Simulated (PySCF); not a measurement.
A database entry of computed molecular properties. Lists by class give the value and the number of equivalent atoms.

```json
{
 "formula": "C5H6O",
 "smiles": "Cc1ccco1",
 "inchi": "InChI=1S/C5H6O/c1-5-3-2-4-6-5/h2-4H,1H3",
 "charge": 0,
 "multiplicity": 1,
 "geometry_level": "PBE0-D3(BJ)/def2-SVP",
 "electronic_structure_code": "PySCF",
 "results": {
  "PBE0-D3(BJ)/def2-SVP geometry optimisation, gas phase": {
   "point_group": "Cs",
   "rotational_constants_GHz": [8.85, 3.564, 2.582]
  },
  "PBE0/def2-SVPD ground state, ΔSCF and vertical TDDFT (core frozen in the response)": {
   "dipole_D": 0.62,
   "homo_eV": -6.34,
   "lumo_eV": 0.35,
   "S1_eV": 6.08,
   "strongest_line_of_10_singlets_eV": 6.13,
   "T1_tda_eV": 3.94,
   "polarisability_au": 60.5,
   "vertical_ip_eV": 8.39,
   "r2_bohr2_about_centre_of_nuclear_charge": 502.4,
   "singlets_eV_and_f": [
    [6.08, 0.002],
    [6.13, 0.232],
    [6.68, 0.008],
    [6.79, 0.008],
    [7.08, 0.011],
    [7.5, 0.007],
    [7.72, 0.013],
    [7.75, 0.007],
    [7.89, 0.175],
    [8.07, 0.0]
   ],
   "triplets_tda_eV": [3.94, 5.32, 6.0, 6.24]
  },
  "PBE0/pcSseg-1 ground state and GIAO shieldings, non-relativistic": {
   "shift_vs_computed_TMS_C_by_class_ppm": [
    [154.9, 1],
    [144.8, 1],
    [115.9, 1],
    [112.1, 1],
    [15.2, 1]
   ],
   "shift_vs_computed_TMS_H_by_class_ppm": [
    [7.28, 1],
    [6.37, 1],
    [6.13, 1],
    [2.3, 3]
   ],
   "shielding_other_nuclei_by_class_ppm": [
    ["O", 23.3, 1]
   ]
  },
  "B3LYP/pcJ-1 indirect spin-spin coupling, non-relativistic, gas phase; spin–dipole term left out": {
   "largest_one_bond_couplings_by_class_Hz": [
    ["13C–1H", 211.1, 1],
    ["13C–1H", 183.0, 1],
    ["13C–1H", 182.1, 1],
    ["13C–1H", 134.7, 3],
    ["13C–13C", 77.3, 1],
    ["13C–13C", 75.2, 1],
    ["13C–13C", 60.7, 1],
    ["13C–13C", 56.9, 1]
   ]
  },
  "delta-SCF UKS SCAN, pcX-2 on the ionised atom, pcseg-1 elsewhere, spin-free X2C": {
   "core_binding_eV": [
    ["C1s", 290.15, 1],
    ["C1s", 290.3, 1],
    ["C1s", 291.14, 1],
    ["C1s", 291.34, 1],
    ["C1s", 291.57, 1],
    ["O1s", 539.72, 1]
   ]
  }
 }
}
```

The polarisability is 8.97 Å³ as a volume (1 au = 0.148185 Å³), or 1.38 au for each of the 44 electrons. No computed singlet falls in the visible range (750 to 380 nm, 1.65 to 3.26 eV); S1 lies 2.82 eV above its blue end.

Geometry: PBE0-D3(BJ)/def2-SVP; no solvent or vibrations. NMR classes are plain means over equivalent atoms (diastereotopic ones count apart unless rotation or inversion swaps them), as if these changed places fast; in this geometry the members of some classes differ.

Time and hardware: 5 timed runs behind this (inputs of 12 atoms) needed 10 to 46 s of wall time each (median 32 s), on one thread of Arm Neoverse V1. For example: PBE0/pcSseg-1 NMR shielding, 10 s; B3LYP/pcJ-1 indirect spin-spin coupling, 23 s; TDDFT PBE0/def2-SVPD, 32 s; PBE0-D3(BJ)/def2-SVP geometry optimisation, 46 s. The times give a sense of scale, and aren't a controlled comparison. The hosts were shared with other jobs.
